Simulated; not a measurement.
A structure relaxed at PBE0-D4/def2-TZVP, charge 0, multiplicity 1:

```xyz
10

C    -1.287    0.174    0.011
C     0.208    0.331    0.007
Cl    0.626    2.101    0.045
C     1.153   -0.563   -0.668
C     1.160   -0.593    0.629
H    -1.729    0.664   -0.858
H    -1.720    0.623    0.907
H    -1.545   -0.887   -0.012
H     1.558   -0.888   -1.612
H     1.575   -0.962    1.552
```

Problem. Give its formula and SMILES.

Solution. C4H5Cl, `CC1(Cl)C=C1`.

Problem. Point group (tolerance 0.08 Å, 0.16 Å for H)?

Solution. Cs.

Problem. Summarise the bond lengths by kind.

Solution. 4 × C–C 1.297 to 1.502 Å; 5 × C–H 1.077 to 1.092 Å; 1 × C–Cl 1.820 Å.

Computed with an electronic-structure code.

Wall times of runs on this molecule (10 atoms): PBE0-D4/def2-TZVP relaxation, 21 s; PBE0-D4/def2-TZVP vibrational analysis, 2.4 min. They ran on 4 threads of virtual AMD Turin. The hosts were shared, and the program was a development build.
